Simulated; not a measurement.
Input file:

```yaml
crystal:
  periodic: [false, false, false]
  atoms:
    - {symbol: B, position_ang: [-0.121622, 0.000000, 1.577484]}
    - {symbol: Na, position_ang: [0.022796, 0.000000, -0.877130]}
    - {symbol: H, position_ang: [0.392274, -1.087525, 1.543168]}
    - {symbol: H, position_ang: [0.392275, 1.087524, 1.543168]}
basis:
  gaussian: {orbitals: 6-31G}
magnetization: {spin_polarized: true, initial_magnetization: 2}
correlation: {method: ccsdt_q, electrons: outside_noble_gas}
```

```sh
$ dft run in.yaml --threads 1 --pin off --events-out ev --progress --plain --max-ram 2393MiB
```

The program prints:

```
562 factors; integrals over basis functions are off by at most 1.9e-7 eV
mean field evaluation 1: about -5103.4951 eV, gradient 7.5e0 eV
mean field evaluation 2: about -5103.5151 eV, gradient 7.5e0 eV
mean field evaluation 4: about -5104.2579 eV, gradient 1.2e0 eV
mean field evaluation 8: about -5104.2942 eV, gradient 6.2e-2 eV
mean field evaluation 16: about -5103.4953 eV, gradient 7.5e0 eV
mean field evaluation 32: about -5104.2946 eV, gradient 2.4e-6 eV
mean field evaluation 64: about -5102.5864 eV, gradient 2.9e-1 eV
mean field evaluation 96: about -5101.6381 eV, gradient 7.2e0 eV
mean field -5104.29464419 eV, -187.5793683589 hartree, gradient 2.4e-6 eV, S^2 2.009302; 3 other end points of the search recorded, 0 dependent functions left out
determinant -5104.29464419 eV, -187.5793683589 hartree, with singles and doubles -5106.06877336 eV, -187.6445664033 hartree
determinant -5102.65366803 eV, -187.5190635973 hartree, with singles and doubles -5104.45224296 eV, -187.5851600068 hartree
6 core orbitals not correlated: weight in the atoms' cores, before any rotation towards them, 1.000 or more for the frozen orbitals, at most 0.000 for the correlated occupied ones
reference -5104.29464419 eV, -187.5793683589 hartree; 4, 2 occupied and 16, 18 virtual orbitals, 562 factors
second order -1.34196798 eV of doubles, -0.00000000 eV of singles
cycle   1  -1.63023986 eV  change   -2.9e-1 eV  update   5.0e-2
cycle   2  -1.79782617 eV  change   -1.7e-1 eV  update   2.4e-2
cycle   3  -1.81837845 eV  change   -2.1e-2 eV  update   1.0e-2
cycle   4  -1.82004604 eV  change   -1.7e-3 eV  update   5.0e-3
cycle   5  -1.81910990 eV  change    9.4e-4 eV  update   2.0e-3
cycle   6  -1.81885814 eV  change    2.5e-4 eV  update   9.5e-4
cycle   7  -1.81887033 eV  change   -1.2e-5 eV  update   4.9e-4
cycle   8  -1.81895123 eV  change   -8.1e-5 eV  update   2.5e-4
cycle   9  -1.81891955 eV  change    3.2e-5 eV  update   1.3e-4
cycle  10  -1.81889109 eV  change    2.8e-5 eV  update   7.1e-5
cycle  11  -1.81891128 eV  change   -2.0e-5 eV  update   3.4e-5
cycle  12  -1.81890773 eV  change    3.6e-6 eV  update   1.9e-5
cycle  13  -1.81891407 eV  change   -6.3e-6 eV  update   1.1e-5
cycle  14  -1.81891312 eV  change    9.5e-7 eV  update   5.8e-6
cycle  15  -1.81891137 eV  change    1.7e-6 eV  update   2.8e-6
cycle  16  -1.81890975 eV  change    1.6e-6 eV  update   1.3e-6
cycle  17  -1.81890912 eV  change    6.4e-7 eV  update   6.0e-7
cycle  18  -1.81890890 eV  change    2.1e-7 eV  update   2.6e-7
perturbative correction -0.00124824 eV, -0.0000458720 hartree
Total energy: -5106.11480133 eV, -187.6462579001 hartree
```

For the same geometry and basis full CI lies 0.7 meV higher.

Ran on 1 thread of Arm Neoverse V1, shared host: 2.5 s wall, 0.16 GiB peak host memory.
